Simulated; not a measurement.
A run for the program: R-PBE/def2-TZVPPD on H2S (SMILES S) with ghost functions, monomers drawn apart or pushed together. Files ending in .json are basis or fitting sets from the Basis Set Exchange.

Input:
```yaml
crystal:
  periodic: [false, false, false]
  atoms:
    - {symbol: S, position_ang: [0.12225187, 0.46331974, 0.72926504]}
    - {symbol: H, position_ang: [0.65053172, 0.15305370, 1.92706212]}
    - {symbol: H, position_ang: [1.24509591, 0.13301200, 0.07201142]}
basis:
  gaussian:
    orbitals: def2-TZVPPD.json
    ghost_atoms:
      - {symbol: C, position_ang: [1.09952864, 0.02543246, 5.57567485]}
      - {symbol: C, position_ang: [0.00145233, -0.71386270, 5.46636508]}
      - {symbol: C, position_ang: [-1.37153978, -0.18288169, 5.20644543]}
      - {symbol: H, position_ang: [1.06619517, 1.10572860, 5.48662861]}
      - {symbol: H, position_ang: [2.06764335, -0.42052231, 5.76409916]}
      - {symbol: H, position_ang: [0.08532764, -1.79312788, 5.56366065]}
      - {symbol: H, position_ang: [-2.05557859, -0.45810032, 6.01405007]}
      - {symbol: H, position_ang: [-1.36983764, 0.90384847, 5.11309970]}
      - {symbol: H, position_ang: [-1.78550953, -0.60719000, 4.28704223]}
hamiltonian:
  xc: {name: PBE}
scf: {lower_state_search: off}
```

The log:

```
WARN dft: RAYON_NUM_THREADS=1 ignored (pool sized by the plan → 1); use --threads N
Functional definition: PBE
these checks for a lower state are left out or cut short: stability, starts, cluster_reference, orbital_swaps, neighbouring_geometries, increment
integrals: 0.21 GiB planned
1216 factors; their error is unknown
mean field: 1.57 GiB planned
mean field evaluation 1: about -10862.8001 eV, gradient 1.6e1 eV
mean field evaluation 2: about -10862.7218 eV, gradient 1.9e1 eV
mean field evaluation 4: about -10863.5924 eV, gradient 9.5e-1 eV
mean field evaluation 8: about -10863.5824 eV, gradient 2.3e-3 eV
mean field -10863.58240612 eV, -399.2292898242 hartree, gradient 1.6e-6 eV, S^2 0.000000; 0 other end points of the search recorded, 0 dependent functions left out
reference -10863.58245923 eV, -399.2292917761 hartree; 9, 9 occupied and 289, 289 virtual orbitals, 1216 factors
Total energy: -10863.58245923 eV, -399.2292917761 hartree
Checks for a lower state left out: stability, starts, cluster_reference, orbital_swaps, neighbouring_geometries, increment
```

Self-consistency was reached.

Cost: around 3.0 core-seconds (rough).
